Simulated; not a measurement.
Reaction (substitution at a C–C bond): `CCC(C)C` + `C=C(O)C=N` → `C=C(C=N)OC` + `CCCC`

Program: an electronic-structure code. Geometries: PBE0-D4/def2-TZVP. ΔE: electronic, gas phase. CBS: MP2 limit from def2 TZ/QZ plus the TZ coupled-cluster correction, frozen cores. DFT in def2-TZVPP. One conformer a species, not always the lowest.

Q: Is it downhill or uphill in electronic energy at CCSD(T)/CBS, and by how much? (Best estimate.)

A: the program gave: Uphill: ΔE = +0.86 eV.

Q: What do these levels give: PBE-D4, BLYP-D4, r2SCAN0-D4, LC-ωPBE, HF/def2-SVP, MP2/def2-SVP? (Estimate.)

A: Computed: PBE-D4 0.91, BLYP-D4 0.80, r2SCAN0-D4 0.89, LC-ωPBE 0.86, HF/def2-SVP 0.60, MP2/def2-SVP 0.88 eV.

Largest T1 diagnostic among the species: 0.013.

In def2-TZVPP, CCSD(T) changes the Hartree–Fock value by +0.20 eV (the triples alone add +0.03 eV) and MP2 changes it by +0.28 eV. At CCSD(T), def2-SVP lies −0.07 eV from the extrapolated value and def2-TZVPP −0.03 eV. Leaving LDA and LC-ωPBE aside and taking each functional with its dispersion term where it has one, the values, not all of them listed here, spread over 0.13 eV, from BHLYP-D4 to PBE-D4. LDA lies +0.17 eV from PBE without D4.

Wall-clock times of runs on species here: PBE0-D4/def2-TZVP vibrational analysis (3 runs), 2.8 to 3.8 min each. They ran on 2 to 4 threads of Arm Neoverse V1 or Arm Neoverse V2 (where recorded). Some shared hosts; development build.
